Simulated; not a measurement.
Input (PBE0/def2-TZVPD):

Input:
```yaml
crystal:
  periodic: [false, false, false]
  atoms:
    - {symbol: Si, position_ang: [-0.49841970, 0.00486093, 0.06399349]}
    - {symbol: F, position_ang: [1.09456165, -0.01067492, -0.14053381]}
    - {symbol: H, position_ang: [-0.98411482, 1.37715731, -0.18646318]}
    - {symbol: H, position_ang: [-1.09796832, -0.94325675, -0.89696433]}
    - {symbol: H, position_ang: [-0.79109593, -0.40587932, 1.45232295]}
basis:
  gaussian:
    orbitals: def2-TZVPD
hamiltonian:
  xc: {name: PBE0}
magnetization: {spin_polarized: true, initial_magnetization: 2}
```

Output:

```
Functional definition: PBE0
integrals: 0.03 GiB planned
646 factors; their error is unknown
0.17 GiB of the device are held for the grids
0.33 GiB of device memory are held for the factors and their scratch space
mean field: 0.43 GiB planned
mean field evaluation 1: about -10631.2967 eV, gradient 2.0e1 eV
mean field evaluation 2: about -10624.7078 eV, gradient 4.8e1 eV
mean field evaluation 4: about -10632.7317 eV, gradient 1.0e0 eV
mean field evaluation 8: about -10632.7481 eV, gradient 1.4e-1 eV
mean field evaluation 16: about -10632.7618 eV, gradient 1.6e-3 eV
mean field evaluation 32: about -10632.7788 eV, gradient 1.7e-5 eV
mean field evaluation 64: about -10631.8786 eV, gradient 5.9e0 eV
mean field -10632.77880707 eV, -390.7474140034 hartree, gradient 5.5e-6 eV, S^2 2.005449; 8 other end points of the search recorded, 0 dependent functions left out
reference -10632.77884581 eV, -390.7474154272 hartree; 14, 12 occupied and 96, 98 virtual orbitals, 646 factors
Total energy: -10632.77884581 eV, -390.7474154272 hartree
```

This state (charge 0, triplet) is run at the relaxed geometry of the species with charge 0 and multiplicity 1, and is a spin state other than that species' own.
